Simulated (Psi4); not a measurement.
**C4H10S (1-butanethiol): PBE0/6-31G(d) (spherical functions)**

Aim: the vertical ionisation energy of C4H10S (1-butanethiol) at PBE0/6-31G* (spherical functions), from 2 runs. 

The results are computed with Psi4 1.11.

## (1) The structure to begin with

C4H10S has 15 atoms, charge 0, and is taken as a singlet. As SMILES, `CCCCS`. The coordinates come from a PBE0-D4/def2-TZVP relaxation. This is one conformer, not always the lowest.

Bond lengths: C1–C2 1.519 Å, C2–C3 1.521 Å, C3–C4 1.516 Å, C4–S5 1.811 Å, C1–H6 1.093 Å, C1–H7 1.092 Å, C1–H8 1.093 Å, C2–H9 1.096 Å, C2–H10 1.096 Å, C3–H11 1.096 Å, C3–H12 1.095 Å, C4–H13 1.094 Å, C4–H14 1.093 Å, S5–H15 1.343 Å. Some angles: C1–C2–C3 112.7°, C2–C3–C4 112.6°, C3–C4–S5 114.4°, C1–C2–H9 109.7°, C1–C2–H10 109.7°, C3–C2–H9 109.4°, C3–C2–H10 109.2°, C2–C1–H6 111.1°, C2–C1–H7 111.5°, C2–C1–H8 111.1°.

## (2) Energy and gradient at PBE0/6-31G(d) (spherical functions)

c4h10s.inp

```
memory 1.6 GB

molecule mol {
  0 1
  C     -4.11487864     0.06519555     0.27590001
  C     -1.60645618     0.02929075    -1.11871787
  C      0.65044373     0.17517761     0.65592394
  C      3.15130729     0.12226528    -0.74020572
  S      5.90199263     0.42877886     1.27329746
  H     -4.26548981    -1.53237891     1.57754337
  H     -5.70942954    -0.03647171    -1.03046766
  H     -4.32218159     1.79429496     1.38800384
  H     -1.46982898    -1.69206077    -2.26294703
  H     -1.52859946     1.61174741    -2.45305348
  H      0.58109078    -1.40690110     1.99177134
  H      0.54707571     1.89747400     1.79750749
  H      3.28906832     1.72437509    -2.03882552
  H      3.33196510    -1.58869275    -1.88141133
  H      5.52215768    -1.68752543     2.62105013
  units au
  symmetry c1
}

set globals {
  basis                6-31G*
  puream               true
  e_convergence        1e-09
  d_convergence        1e-08
  scf_type             pk
  dft_radial_points    99
  dft_spherical_points 590
}

e, wfn = gradient('pbe0', return_wfn=True)
oeprop(wfn, 'WIBERG_LOWDIN_INDICES', 'LOWDIN_CHARGES', 'DIPOLE', title='PBE0')
```

The run is started by

```
psi4 -n 1 c4h10s.inp c4h10s.out
```

c4h10s.out:

```text
[...]
  Running in c1 symmetry.
[...]
  Nuclear repulsion =  223.871496178927600
[...]
  Multiplicity = 1
[...]
  Nalpha       = 25
  Nbeta        = 25
[...]
    Number of basis functions: 94
[...]
   @RKS iter   1:  -555.95982012145146   -2.41089e-01   8.02745e-03 ADIIS/DIIS
[...]
   @RKS iter  11:  -556.27830893997225   -4.88853e-12   9.86353e-09 DIIS
[...]
    Orbital Energies [Eh]
    ---------------------
    Doubly Occupied:
       1A    -89.006359     2A    -10.256704     3A    -10.227294
       4A    -10.225864     5A    -10.214464     6A     -7.991848
       7A     -5.929070     8A     -5.925363     9A     -5.918527
      10A     -0.842782    11A     -0.789402    12A     -0.712759
      13A     -0.633341    14A     -0.603609    15A     -0.500487
      16A     -0.455720    17A     -0.449840    18A     -0.430284
      19A     -0.392343    20A     -0.382233    21A     -0.367671
      22A     -0.351651    23A     -0.339604    24A     -0.323701
      25A     -0.242901
[...]
  @RKS Final Energy:  -556.27830893997225
   => Energetics <=
    Nuclear Repulsion Energy =            223.8714961789276003
    One-Electron Energy =               -1205.9005228173587057
    Two-Electron Energy =                 464.2645466337901894
    DFT Exchange-Correlation Energy =     -38.5138289353312260
    Empirical Dispersion Energy =           0.0000000000000000
    VV10 Nonlocal Energy =                  0.0000000000000000
    Total Energy =                       -556.2783089399722485
[...]
  -Total Gradient:
     Atom            X                  Y                   Z
    ------   -----------------  -----------------  -----------------
       1        0.000539577317    -0.000118008819    -0.000357634290
       2        0.000202068515     0.000132708859     0.001119336436
       3        0.000191759972    -0.000154650624    -0.001199442066
       4        0.000252943431    -0.000062775030     0.001771551297
       5       -0.004716022098    -0.002347400670    -0.001835073197
       6        0.000273189726     0.001651861771    -0.001339074403
       7        0.001655247170     0.000125760657     0.001360983982
       8        0.000309608163    -0.001692952849    -0.001101884704
       9        0.000010471480     0.001604887016     0.001149864125
      10        0.000032782605    -0.001478504415     0.001273720072
      11        0.000297066140     0.001644652855    -0.001388053569
      12        0.000153161642    -0.001654918657    -0.001028612190
[...]
 Multipole Moments:
 ------------------------------------------------------------------------------------
     Multipole            Electronic (a.u.)      Nuclear  (a.u.)        Total (a.u.)
 ------------------------------------------------------------------------------------
 L = 1.  Multiply by 2.5417464519 to convert [e a0] to [Debye]
 Dipole X            :         10.1698904          -10.8419884           -0.6720980
 Dipole Y            :          1.0709579           -1.4146676           -0.3437097
 Dipole Z            :          1.5608913           -1.7447163           -0.1838250
 Magnitude           :                                                    0.7769451
[...]
```

Wall time 42 s (1 thread of Intel Xeon Platinum 8488C (Sapphire Rapids), shared host); peak memory 0.87 GiB.

## (3) The doublet cation, same level

c4h10s.xyz

```xyz
15
C4H10S
C     -2.177500     0.034500     0.146000
C     -0.850100     0.015500    -0.592000
C      0.344200     0.092700     0.347100
C      1.667600     0.064700    -0.391700
S      3.123200     0.226900     0.673800
H     -2.257200    -0.810900     0.834800
H     -3.021300    -0.019300    -0.545300
H     -2.287200     0.949500     0.734500
H     -0.777800    -0.895400    -1.197500
H     -0.808900     0.852900    -1.298100
H      0.307500    -0.744500     1.054000
H      0.289500     1.004100     0.951200
H      1.740500     0.912500    -1.078900
H      1.763200    -0.840700    -0.995600
H      2.922200    -0.893000     1.387000
```

run.py

```python
import psi4

psi4.set_memory(1600000000)
psi4.set_num_threads(1)
psi4.set_output_file('psi4.out', False)

with open('c4h10s.xyz') as f:
    atoms = ''.join(f.readlines()[2:])
molecule = psi4.geometry('1 2\n' + atoms + 'symmetry c1')

options = {'reference': 'uks', 'puream': True, 'e_convergence': 1e-09, 'd_convergence': 1e-08, 'scf_type': 'pk', 'dft_radial_points': 99, 'dft_spherical_points': 590, 'maxiter': 200}
psi4.set_options(options)

e, wfn = psi4.gradient("pbe0/6-31G*", return_wfn=True)
psi4.oeprop(wfn, "MULLIKEN_CHARGES", "QUADRUPOLE", "WIBERG_LOWDIN_INDICES")
print('gradient / Eh bohr^-1')
print(e.np.round(6))
print(f'energy = {wfn.energy():.10f} Eh')
```

The run is started by

```
python run.py
```

psi4.out, cut to the lines that bear on the results:

```text
[...]
  Running in c1 symmetry.
[...]
  Nuclear repulsion =  223.871496066331815
[...]
  Multiplicity = 2
[...]
  Nalpha       = 25
  Nbeta        = 24
[...]
    Number of basis functions: 94
[...]
   @UKS iter   1:  -555.64147046537835    7.72605e-02   7.87363e-03 ADIIS/DIIS
[...]
   @UKS iter  16:  -555.94816638853865   -3.63798e-12   7.94221e-09 DIIS
[...]
   @S^2 Observed:                7.540886610E-01
[...]
  @UKS Final Energy:  -555.94816638853865
   => Energetics <=
    Nuclear Repulsion Energy =            223.8714960663318152
    One-Electron Energy =               -1194.8446548753408933
    Two-Electron Energy =                 453.2947512076879093
    DFT Exchange-Correlation Energy =     -38.2697587872174338
    Empirical Dispersion Energy =           0.0000000000000000
    VV10 Nonlocal Energy =                  0.0000000000000000
    Total Energy =                       -555.9481663885386524
[...]
  -Total Gradient:
     Atom            X                  Y                   Z
    ------   -----------------  -----------------  -----------------
       1       -0.003869040131    -0.000726807304    -0.010457859816
       2        0.001242779211     0.000129808902     0.017520892764
       3        0.005199531212     0.002379766452    -0.027842119756
       4       -0.011270553666    -0.011606496804     0.015497433397
       5        0.010804696344    -0.000658980708     0.006711057390
       6        0.000849728087     0.001471129645    -0.000527189447
       7       -0.000761864827    -0.000134978422     0.003722618108
       8        0.001453391132    -0.001601305312    -0.000328522061
       9       -0.000975445081     0.001472940711     0.000294875921
      10        0.000025401808    -0.001106715266     0.000531552618
      11        0.001426689914     0.001734277147    -0.000804285769
      12        0.001407194536    -0.001893515257    -0.000223962341
[...]
```

The script printed:

```text
gradient / Eh bohr^-1
[[-3.8690e-03 -7.2700e-04 -1.0458e-02]
 [ 1.2430e-03  1.3000e-04  1.7521e-02]
 [ 5.2000e-03  2.3800e-03 -2.7842e-02]
 [-1.1271e-02 -1.1606e-02  1.5497e-02]
 [ 1.0805e-02 -6.5900e-04  6.7110e-03]
 [ 8.5000e-04  1.4710e-03 -5.2700e-04]
 [-7.6200e-04 -1.3500e-04  3.7230e-03]
 [ 1.4530e-03 -1.6010e-03 -3.2900e-04]
 [-9.7500e-04  1.4730e-03  2.9500e-04]
 [ 2.5000e-05 -1.1070e-03  5.3200e-04]
 [ 1.4270e-03  1.7340e-03 -8.0400e-04]
 [ 1.4070e-03 -1.8940e-03 -2.2400e-04]
 [-1.7340e-03 -1.2660e-03  1.0220e-03]
 [-3.2330e-03  6.8820e-03 -8.8200e-04]
 [-5.6800e-04  4.9260e-03 -4.2350e-03]]
energy = -555.9481663885 Eh
```

Run time: 73 s. Hardware: 1 thread of Intel Xeon Platinum 8488C (Sapphire Rapids), shared host; peak memory 0.87 GiB.

## (4) Results

At PBE0/6-31G* (spherical functions):

| quantity | value |
| --- | --- |
| singlet C4H10S: total energy | -556.27831 Eh |
| singlet C4H10S: dipole moment | 1.97 D |
| singlet C4H10S: HOMO energy | -6.61 eV |
| singlet C4H10S: LUMO energy | 1.13 eV |
| singlet C4H10S: HOMO–LUMO gap | 7.74 eV |
| singlet C4H10S: largest force on an atom | 0.287 eV/Å |
| doublet cation: total energy | -555.94817 Eh |
| doublet cation: HOMO energy (highest over α and β) | -13.28 eV |
| doublet cation: LUMO energy (lowest over α and β) | -11.22 eV |
| doublet cation: ⟨S²⟩ | 0.754 |
| doublet cation: largest force on an atom | 1.462 eV/Å |
| vertical ionisation energy (to the doublet cation) | 8.984 eV |

**Reading.** The vertical ionisation energy comes to 8.98 eV (867 kJ/mol). The largest force (singlet C4H10S) is 0.29 eV/Å: the shape isn't a stationary point for this species at this level. The negative HOMO energy of the first species, 6.61 eV, lies 2.37 eV below that difference.
